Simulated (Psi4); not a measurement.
# C2H4 (SMILES C=C): PBE0/def2-SVP (sweep point 6)

Aim: the vertical ionisation energy of C2H4 at PBE0/def2-SVP (sweep point 6), from 2 runs. 

The results are computed with Psi4 1.11.

4 further runs of the same task are left out: 4 set aside as unsound or not needed.

**1. The structure to begin with**

C2H4: 6 atoms, total charge 0, spin state singlet. As SMILES, `C=C`. Geometry: relaxed at GFN2-xTB.

Bond lengths: C1–C2 1.316 Å, C1–H3 1.078 Å, C1–H4 1.078 Å, C2–H5 1.078 Å, C2–H6 1.078 Å. Angles: C1–C2–H5 122.0°, C1–C2–H6 122.0°, C2–C1–H3 122.0°, C2–C1–H4 122.0°, H5–C2–H6 116.0°, H3–C1–H4 116.0°.

**2. The energy at PBE0/def2-SVP (sweep point 6)**

The input, c2h4.in:

```
memory 1600 mb

molecule molecule1 {
  0 1
  C     -0.086880    -0.636790    -0.142220
  C      0.086650     0.636720     0.142160
  H      0.031180    -1.409010     0.600400
  H     -0.356240    -0.969850    -1.131230
  H     -0.029250     1.409080    -0.600620
  H      0.354540     0.969850     1.131520
  symmetry c1
}

set {
  basis def2-SVP
  puream true
  scf_type pk
  dft_radial_points 99
  dft_spherical_points 590
}

energy('pbe0')
print_variables()
```

The run is started by

```bash
$ psi4 c2h4.in c2h4.out -n 1
```

c2h4.out, shortened:

```text
[...]
  Running in c1 symmetry.
[...]
  Nuclear repulsion =   33.665849386684904
[...]
  Multiplicity = 1
[...]
  Nalpha       = 8
  Nbeta        = 8
[...]
    Number of basis functions: 48
[...]
   @RKS iter   1:   -78.25047077097183   -3.20445e-01   1.13663e-02 DIIS/ADIIS
[...]
   @RKS iter   6:   -78.42449460615988   -2.15021e-08   3.99052e-07 DIIS
[...]
    Orbital Energies [Eh]
    ---------------------
    Doubly Occupied:
       1A    -10.230827     2A    -10.229933     3A     -0.778404
       4A     -0.591629     5A     -0.483610     6A     -0.436019
       7A     -0.363588     8A     -0.288859
[...]
  @RKS Final Energy:   -78.42449460615988
   => Energetics <=
    Nuclear Repulsion Energy =             33.6658493866849042
    One-Electron Energy =                -170.7578108990391001
    Two-Electron Energy =                  67.9258319513520803
    DFT Exchange-Correlation Energy =      -9.2583650451577633
    Empirical Dispersion Energy =           0.0000000000000000
    VV10 Nonlocal Energy =                  0.0000000000000000
    Total Energy =                        -78.4244946061598824
[...]
 Multipole Moments:
 ------------------------------------------------------------------------------------
     Multipole            Electronic (a.u.)      Nuclear  (a.u.)        Total (a.u.)
 ------------------------------------------------------------------------------------
 L = 1.  Multiply by 2.5417464519 to convert [e a0] to [Debye]
 Dipole X            :         -0.0003938            0.0005538            0.0001601
 Dipole Y            :         -0.0002089            0.0001686           -0.0000403
 Dipole Z            :         -0.0001776            0.0001525           -0.0000251
 Magnitude           :                                                    0.0001670
[...]
```

It took 4.8 s on 1 thread of Intel Xeon 6975P-C (Granite Rapids), shared host; peak memory 0.69 GiB.

**3. The doublet cation, same level**

The input, job.dat:

```
memory 1.6 GB

molecule geom {
  1 2
  C     -0.086880    -0.636790    -0.142220
  C      0.086650     0.636720     0.142160
  H      0.031180    -1.409010     0.600400
  H     -0.356240    -0.969850    -1.131230
  H     -0.029250     1.409080    -0.600620
  H      0.354540     0.969850     1.131520
  units angstrom
  symmetry c1
}

set {
  basis                def2-SVP
  reference            uks
  puream               true
  scf_type             pk
  dft_radial_points    99
  dft_spherical_points 590
  maxiter              150
}

e = energy("pbe0")
print_variables()
```

The run is started by

```bash
$ psi4 -n 1 job.dat job.out
```

job.out, shortened:

```text
[...]
  Running in c1 symmetry.
[...]
  Nuclear repulsion =   33.665849386684904
[...]
  Multiplicity = 2
[...]
  Nalpha       = 8
  Nbeta        = 7
[...]
    Number of basis functions: 48
[...]
   @UKS iter   1:   -78.00084914677316   -7.08232e-02   5.17884e-03 DIIS/ADIIS
[...]
   @UKS iter   7:   -78.03533794015306   -9.82762e-09   3.08001e-07 DIIS
[...]
   @S^2 Observed:                7.521137925E-01
[...]
    Orbital Energies [Eh]
    ---------------------
    Alpha Occupied:
       1A    -10.589623     2A    -10.588718     3A     -1.141328
       4A     -0.907159     5A     -0.802729     6A     -0.765168
       7A     -0.666828     8A     -0.658414
    Alpha Virtual:
       9A     -0.326399    10A     -0.132095    11A     -0.123528
      12A     -0.095082    13A     -0.015644    14A      0.063900
      15A      0.110475    16A      0.170992    17A      0.191148
      18A      0.192925    19A      0.288027    20A      0.292050
      21A      0.406825    22A      0.422417    23A      0.429123
      24A      0.438039    25A      0.531447    26A      0.789733
[...]
  @UKS Final Energy:   -78.03533794015306
   => Energetics <=
    Nuclear Repulsion Energy =             33.6658493866849042
    One-Electron Energy =                -165.4555862023431132
    Two-Electron Energy =                  62.7944585976549661
    DFT Exchange-Correlation Energy =      -9.0400597221498078
    Empirical Dispersion Energy =           0.0000000000000000
    VV10 Nonlocal Energy =                  0.0000000000000000
    Total Energy =                        -78.0353379401530560
[...]
 Multipole Moments:
 ------------------------------------------------------------------------------------
     Multipole            Electronic (a.u.)      Nuclear  (a.u.)        Total (a.u.)
 ------------------------------------------------------------------------------------
 L = 1.  Multiply by 2.5417464519 to convert [e a0] to [Debye]
 Dipole X            :         -0.0004508            0.0005538            0.0001030
 Dipole Y            :         -0.0001117            0.0001686            0.0000569
 Dipole Z            :         -0.0001211            0.0001525            0.0000314
 Magnitude           :                                                    0.0001218
[...]
```

It took 7.5 s on 1 thread of Intel Xeon 6975P-C (Granite Rapids), shared host; peak memory 0.68 GiB.

**4. What came out**

Level: PBE0/def2-SVP (sweep point 6).

```
                                          quantity         value
                        singlet C2H4: total energy  -78.42449 Eh
                       singlet C2H4: dipole moment        0.00 D
                         singlet C2H4: HOMO energy      -7.86 eV
                         singlet C2H4: LUMO energy       0.46 eV
                       singlet C2H4: HOMO–LUMO gap       8.32 eV
                      doublet cation: total energy  -78.03534 Eh
doublet cation: HOMO energy (highest over α and β)     -17.92 eV
 doublet cation: LUMO energy (lowest over α and β)     -13.25 eV
                              doublet cation: ⟨S²⟩         0.752
vertical ionisation energy (to the doublet cation)     10.589 eV
```

In words: The vertical ionisation energy comes to 10.59 eV (244 kcal/mol). The negative HOMO energy of the first species, 7.86 eV, lies 2.73 eV below that difference.
